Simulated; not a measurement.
# Which isomer of CH5ClSi gives these data?

These gas-phase data were calculated for one isomer of CH5ClSi at PBE0-D3(BJ)/def2-SVP (harmonic, unscaled wavenumbers; equilibrium rotational constants with average atomic masses):

* rotational constants: 21.7, 3.148, 2.894 GHz
* all wavenumbers above 1500 cm⁻¹: 3173, 3100, 2260, 2254, 2227
* dipole moment: 1.68 D (PBE0/def2-TZVPD)

Candidates:

(1) `[SiH3]CCl`, a singlet
(2) `C[SiH2]Cl`, a singlet

Question: Assign the data to one candidate and say why.

Answer: Candidate (1). 3 modes lie between 2000 and 2380 cm⁻¹, one for each Si–H bond, while (2) has 2.

The same quantities for all candidates:

|  | rotational constants (GHz) | wavenumbers above 1500 cm⁻¹ | dipole (D) | E above the lowest, PBE0-D3(BJ)/def2-SVP (kcal/mol) |
| --- | --- | --- | --- | --- |
| (1) | 21.7, 3.148, 2.894 | 3173, 3100, 2260, 2254, 2227 | 1.68 | 41.8 |
| (2) | 15.82, 3.811, 3.252 | 3178, 3168, 3061, 2251, 2247 | 1.91 | 0.0 |

Harmonic stretches to hydrogen usually lie a few per cent above observed fundamentals. Programs: an electronic-structure code.

Cost: 6 timed runs behind this (inputs of 8 atoms) took 11 s to 2.6 min of wall time each (median 21 s), on one thread of Intel Xeon at 2.5 GHz (Skylake/Cascade Lake). The hosts were shared, so the times are rough. The program was a development build.
